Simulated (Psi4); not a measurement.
# CCSD(T)/aug-cc-pVDZ run of SiH2F2 (SMILES F[SiH2]F), part 2 of 2

Psi4 1.11. The steps go on from the part before.

## 3. The doublet cation, same level

job.dat

```
memory 2200 MB

molecule {
  1 2
  F     -1.079010     0.538200     0.980720
  Si    -0.005220    -0.000540    -0.054090
  F      1.247630    -0.520590     0.766910
  H     -0.590470    -1.138740    -0.786300
  H      0.427070     1.121680    -0.907250
  units angstrom
  symmetry c1
  no_reorient
  no_com
}

set globals {
  basis aug-cc-pVDZ
  reference uhf
  puream true
  e_convergence 1e-09
  d_convergence 1e-08
  scf_type pk
  num_frozen_docc 7
  maxiter 100
}

e, wfn = energy("ccsd(t)", return_wfn=True)
print_variables()
```

The run is started by

```
$ psi4 job.dat job.out -n 1
```

job.out:

```text
Psi4 1.11 release

   => Loading Basis Set <=

    Name: AUG-CC-PVDZ
    Role: ORBITAL
    Keyword: BASIS

         ---------------------------------------------------------
                                   SCF
                              UHF Reference
                        1 Threads,   2098 MiB Core
         ---------------------------------------------------------

  ==> Geometry <==

    Molecular point group: c1
    Full point group: C1

    Geometry (in Angstrom), charge = 1, multiplicity = 2:

       Center              X                  Y                   Z               Mass
    ------------   -----------------  -----------------  -----------------  -----------------
         F           -1.079010000000     0.538200000000     0.980720000000    18.998403162730
         SI          -0.005220000000    -0.000540000000    -0.054090000000    27.976926534650
         F            1.247630000000    -0.520590000000     0.766910000000    18.998403162730
         H           -0.590470000000    -1.138740000000    -0.786300000000     1.007825032230
         H            0.427070000000     1.121680000000    -0.907250000000     1.007825032230

  Running in c1 symmetry.

  Rotational constants: A =      0.49682  B =      0.25694  C =      0.18062 [cm^-1]
  Rotational constants: A =  14894.33517  B =   7702.93289  C =   5414.85892 [MHz]
  Nuclear repulsion =  118.741930693433218

  Charge       = 1
  Multiplicity = 2
  Electrons    = 33
  Nalpha       = 17
  Nbeta        = 16

  ==> Algorithm <==

  SCF Algorithm Type is PK.
  DIIS enabled.
  MOM disabled.
  Fractional occupation disabled.
  Guess Type is SAD.
  Energy threshold   = 1.00e-09
  Density threshold  = 1.00e-08
  Integral threshold = 1.00e-12

  ==> Primary Basis <==

  Basis Set: AUG-CC-PVDZ
    Blend: AUG-CC-PVDZ
    Number of shells: 39
    Number of basis functions: 91
    Number of Cartesian functions: 97
    Spherical Harmonics?: true
    Max angular momentum: 2

  ==> Integral Setup <==

  Using in-core PK algorithm.
   Calculation information:
      Number of atoms:                   5
      Number of AO shells:              39
      Number of primitives:            117
      Number of atomic orbitals:        97
      Number of basis functions:        91

      Integral cutoff                 1.00e-12
      Number of threads:                 1

  Performing in-core PK
  Using 17526782 doubles for integral storage.
  We computed 303932 shell quartets total.
  Whereas there are 304590 unique shell quartets.

  ==> DiskJK: Disk-Based J/K Matrices <==

    J tasked:                  Yes
    K tasked:                  Yes
    wK tasked:                  No
    Memory [MiB]:             1573
    Schwarz Cutoff:          1E-12

  Minimum eigenvalue in the overlap matrix is 5.5739894799E-04.
  Reciprocal condition number of the overlap matrix is 7.8783470312E-05.
    Using symmetric orthogonalization.

  ==> Pre-Iterations <==

  SCF Guess: Superposition of Atomic Densities via on-the-fly atomic UHF (no occupation information).

   -------------------------
    Irrep   Nso     Nmo
   -------------------------
     A         91      91
   -------------------------
    Total      91      91
   -------------------------

  ==> Iterations <==

                        Total Energy        Delta E     RMS |[F,P]|

   @UHF iter SAD:  -488.30059512394513   -4.88301e+02   0.00000e+00
   @UHF iter   1:  -488.54388313901296   -2.43288e-01   4.87420e-03 DIIS/ADIIS
   @UHF iter   2:  -488.61832137279964   -7.44382e-02   3.22693e-03 DIIS/ADIIS
   @UHF iter   3:  -488.64793468855140   -2.96133e-02   5.82529e-04 DIIS/ADIIS
   @UHF iter   4:  -488.65098677632943   -3.05209e-03   2.11229e-04 DIIS/ADIIS
   @UHF iter   5:  -488.65170553888100   -7.18763e-04   9.25421e-05 DIIS
   @UHF iter   6:  -488.65189399433746   -1.88455e-04   3.40172e-05 DIIS
   @UHF iter   7:  -488.65192006249441   -2.60682e-05   1.42594e-05 DIIS
   @UHF iter   8:  -488.65192407907261   -4.01658e-06   4.52656e-06 DIIS
   @UHF iter   9:  -488.65192446569313   -3.86621e-07   1.11125e-06 DIIS
   @UHF iter  10:  -488.65192448506889   -1.93758e-08   3.18659e-07 DIIS
   @UHF iter  11:  -488.65192448622986   -1.16097e-09   1.31198e-07 DIIS
   @UHF iter  12:  -488.65192448641409   -1.84230e-10   6.43968e-08 DIIS
   @UHF iter  13:  -488.65192448644848   -3.43903e-11   1.80313e-08 DIIS
   @UHF iter  14:  -488.65192448645234   -3.86535e-12   5.05683e-09 DIIS
  Energy and wave function converged.

  ==> Post-Iterations <==

   @Spin Contamination Metric:   5.183581159E-02
   @S^2 Expected:                7.500000000E-01
   @S^2 Observed:                8.018358116E-01
   @S   Expected:                5.000000000E-01
   @S   Observed:                5.000000000E-01

    Orbital Energies [Eh]
    ---------------------

    Alpha Occupied:

       1A    -69.213648     2A    -26.574842     3A    -26.574835
       4A     -6.546918     5A     -4.659346     6A     -4.653501
       7A     -4.651913     8A     -1.874311     9A     -1.854326
      10A     -1.111719    11A     -0.991327    12A     -0.977224
      13A     -0.970050    14A     -0.921389    15A     -0.909194
      16A     -0.898037    17A     -0.882203

    Alpha Virtual:

      18A     -0.134051    19A     -0.130042    20A     -0.117150
      21A     -0.084801    22A     -0.067904    23A     -0.056886
      24A     -0.034482    25A     -0.025575    26A      0.007887
[... 21 lines of this table left out ...]
      90A      4.835526    91A      4.850210

    Beta Occupied:

[... 15 lines left out ...]
    Final Occupation by Irrep:
[... 6 lines left out ...]
  @UHF Final Energy:  -488.65192448645234
[... 3 lines left out ...]
    Nuclear Repulsion Energy =            118.7419306934332184
    One-Electron Energy =                -907.4436751326779813
    Two-Electron Energy =                 300.0498199527924044
    Total Energy =                       -488.6519244864523444
[... 23 lines left out ...]
 Dipole X            :         -2.5605035            2.4209281           -0.1395754
 Dipole Y            :         -0.2675597            0.2529776           -0.0145821
 Dipole Z            :        -26.5378969           25.0915189           -1.4463780
[... 20 lines left out ...]
 OEINTS: Overlap, kinetic, potential, dipole, and quadrupole integrals
[... 85 lines left out ...]
	Frozen core energy     =   -517.02322385458467
[... 25 lines left out ...]
	Nuclear Rep. energy          =    118.74193069343322
	SCF energy                   =   -488.65192448645234
	One-electron energy          =   -159.13862539856109
	Two-electron (AA) energy     =     15.81468435130207
	Two-electron (BB) energy     =     13.60088516494018
	Two-electron (AB) energy     =     39.35242455701628
	Two-electron energy          =     68.76799407325854
	Reference energy             =   -488.65192448645399
[... 19 lines left out ...]
    R_Convergence   =     1.0e-07
    E_Convergence   =     1.0e-09
[... 28 lines left out ...]
    Iterations converged.

    Largest TIA Amplitudes:
              4   1         0.0254989404
              8   0         0.0208960720
              2   4         0.0207873787
              3   9        -0.0193090590
              6  10        -0.0166264534
              3   5        -0.0153825552
              5   0        -0.0149498240
              2   1        -0.0146482535
              4  13         0.0129694932
              2   8        -0.0127622767

    Largest Tia Amplitudes:
              5   0        -0.1511657137
              8   2        -0.0277870236
              8   6         0.0233328048
              6   1        -0.0202164428
              4  13        -0.0170127425
              8   9        -0.0166175883
              5  11        -0.0166029477
              8  14        -0.0161036897
              7  10        -0.0153336867
              3   1         0.0151382253

    Largest TIJAB Amplitudes:
      8   6  52  50        -0.0057373016
      7   6  42  41        -0.0056031762
      8   6  46  40         0.0052719796
      8   5  51  48         0.0051586220
      8   6  41  40         0.0051493227
      6   5  60  50         0.0050545227
      5   4  37  33         0.0047815597
      9   7  10   0        -0.0047454642
      8   5  60  52         0.0045867961
      8   7  21   0        -0.0045449299

    Largest Tijab Amplitudes:
      8   5   2   0         0.0217408023
      8   7   1   0         0.0206808537
      8   5   8   0         0.0127072248
      7   6  13   0         0.0126679131
      8   7   7   0        -0.0116851605
      8   7  38   0        -0.0106246948
      5   4   2   0        -0.0103281133
      5   3   1   0        -0.0100437310
      7   6  22   0         0.0098075261
      8   5  34   0        -0.0096116314

    Largest TIjAb Amplitudes:
      9   8   4   0        -0.0470951999
      3   8   1   0        -0.0355006278
      3   8   4   0         0.0329666414
      9   8   1   0         0.0315639292
      9   8  22   0         0.0244752634
      9   5   9   0        -0.0208171472
      9   8  12   0         0.0200453941
      9   8  38   0        -0.0185878006
      9   8   8   0         0.0179388189
      3   8  22   0        -0.0177861771

    SCF energy       (wfn)                    = -488.651924486452344
    Reference energy (file100)                = -488.651924486453993

    Opposite-spin MP2 correlation energy      =   -0.367836762463281
    Same-spin MP2 correlation energy          =   -0.133734379428099
    Singles MP2 correlation energy            =   -0.000000000000000
    MP2 correlation energy                    =   -0.501571141891380
      * MP2 total energy                      = -489.153495628345354

    Opposite-spin CCSD correlation energy     =   -0.398432731497645
    Same-spin CCSD correlation energy         =   -0.119534963291384
    Singles CCSD correlation energy           =   -0.000000000000000
    CCSD correlation energy                   =   -0.517967694789029
      * CCSD total energy                     = -489.169892181243029

            **************************
            *                        *
            *        CCTRIPLES       *
            *                        *
            **************************

    Wave function   =    CCSD_T
    Reference wfn   =      UHF

    Nuclear Rep. energy (wfn)                =  118.741930693433218
    SCF energy          (wfn)                = -488.651924486452344
    Reference energy    (file100)            = -488.651924486453993
    CCSD energy         (file100)            =   -0.517967694789029
    Total CCSD energy   (file100)            = -489.169892181243029

    Number of ijk index combinations:
    Spin Case AAA:                                 120
    Spin Case BBB:                                  84
    Spin Case AAB:                                 405
    Spin Case ABB:                                 360
    AAA (T) energy                             =   -0.000288718625810
    BBB (T) energy                             =   -0.000499835731964
    AAB (T) energy                             =   -0.006595662038970
    ABB (T) energy                             =   -0.006988910199741
    (T) energy                                   =   -0.014373126596486
      * CCSD(T) total energy                     = -489.184265307839496

  Variable Map:
  ----------------------------------------------------------------------------
  "(T) CORRECTION ENERGY"                 =>      -0.014373126596
  "AAA (T) CORRECTION ENERGY"             =>      -0.000288718626
  "AAB (T) CORRECTION ENERGY"             =>      -0.006595662039
  "ABB (T) CORRECTION ENERGY"             =>      -0.006988910200
  "BBB (T) CORRECTION ENERGY"             =>      -0.000499835732
  "CC D1 DIAGNOSTIC"                      =>       0.000000000000
  "CC D2 DIAGNOSTIC"                      =>       0.000000000000
  "CC NEW D1 DIAGNOSTIC"                  =>       0.000000000000
  "CC T1 DIAGNOSTIC"                      =>       0.042443420094
  "CCSD CORRELATION ENERGY"               =>      -0.517967694789
  "CCSD DOUBLES ENERGY"                   =>      -0.517967694789
  "CCSD ITERATIONS"                       =>      19.000000000000
  "CCSD OPPOSITE-SPIN CORRELATION ENERGY" =>      -0.398432731498
  "CCSD SAME-SPIN CORRELATION ENERGY"     =>      -0.119534963291
  "CCSD SINGLES ENERGY"                   =>      -0.000000000000
  "CCSD TOTAL ENERGY"                     =>    -489.169892181243
  "CCSD(T) CORRELATION ENERGY"            =>      -0.532340821386
  "CCSD(T) TOTAL ENERGY"                  =>    -489.184265307839
  "CURRENT CORRELATION ENERGY"            =>      -0.532340821386
  "CURRENT ENERGY"                        =>    -489.184265307839
  "CURRENT REFERENCE ENERGY"              =>    -488.651924486452
  "DD SOLVATION ENERGY"                   =>       0.000000000000
  "HF KINETIC ENERGY"                     =>     488.367149116956
  "HF POTENTIAL ENERGY"                   =>    -977.019073603408
  "HF TOTAL ENERGY"                       =>    -488.651924486452
  "HF VIRIAL RATIO"                       =>       2.000583117374
  "MP2 CORRELATION ENERGY"                =>      -0.501571141891
  "MP2 DOUBLES ENERGY"                    =>      -0.501571141891
  "MP2 OPPOSITE-SPIN CORRELATION ENERGY"  =>      -0.367836762463
  "MP2 SAME-SPIN CORRELATION ENERGY"      =>      -0.133734379428
  "MP2 SINGLES ENERGY"                    =>      -0.000000000000
  "MP2 TOTAL ENERGY"                      =>    -489.153495628345
  "NUCLEAR REPULSION ENERGY"              =>     118.741930693433
  "ONE-ELECTRON ENERGY"                   =>    -907.443675132678
  "PCM POLARIZATION ENERGY"               =>       0.000000000000
  "PE ENERGY"                             =>       0.000000000000
  "SCF ITERATION ENERGY"                  =>    -488.651924486452
  "SCF ITERATIONS"                        =>      14.000000000000
  "SCF TOTAL ENERGY"                      =>    -488.651924486452
  "TWO-ELECTRON ENERGY"                   =>     300.049819952792

  Array Variable Map:
  ----------------------------------------------------------------------------
  "CURRENT DIPOLE"                        =>      -0.139575394028 ... -1.446377988731 1 by 3
  "SCF DIPOLE"                            =>      -0.139575394028 ... -1.446377988731 1 by 3
  "SCF TOTAL ENERGIES"                    =>    -488.300595123945 ... -488.651924486452 1 by 15

    Psi4 run time: 0:02:17.16
```

It took 2.3 min on 1 thread of Intel Xeon Platinum 8259CL at 2.50GHz (Skylake/Cascade Lake), shared host; peak memory 0.74 GiB.

## 4. Summary of results

The summary covers parts 1 to 2.

Level: CCSD(T)/aug-cc-pVDZ, 7 core orbitals frozen.

| quantity | value |
| --- | --- |
| singlet SiH2F2: total energy | -489.65951 Eh |
| singlet SiH2F2: HOMO energy (Hartree–Fock orbitals) | -13.61 eV |
| singlet SiH2F2: LUMO energy (Hartree–Fock orbitals) | 1.20 eV |
| singlet SiH2F2: HOMO–LUMO gap (Hartree–Fock orbitals) | 14.81 eV |
| singlet SiH2F2: correlation energy (7 core orbitals frozen) | -542.1 mEh |
| singlet SiH2F2: (T) correction | -11.54 mEh |
| singlet SiH2F2: T1 diagnostic | 0.013 |
| doublet cation: total energy | -489.18427 Eh |
| doublet cation: HOMO energy (Hartree–Fock orbitals) (highest over α and β) | -22.35 eV |
| doublet cation: LUMO energy (Hartree–Fock orbitals) (lowest over α and β) | -11.74 eV |
| doublet cation: correlation energy (7 core orbitals frozen) | -532.3 mEh |
| doublet cation: (T) correction | -14.37 mEh |
| doublet cation: ⟨S²⟩ of the reference determinant | 0.802 |
| doublet cation: T1 diagnostic | 0.042 |
| vertical ionisation energy (to the doublet cation) | 12.932 eV |

The vertical ionisation energy comes to 12.93 eV (1248 kJ/mol). The triples (singlet SiH2F2) make up 2.1 % of the correlation energy. The triples (doublet cation) make up 2.7 % of the correlation energy.
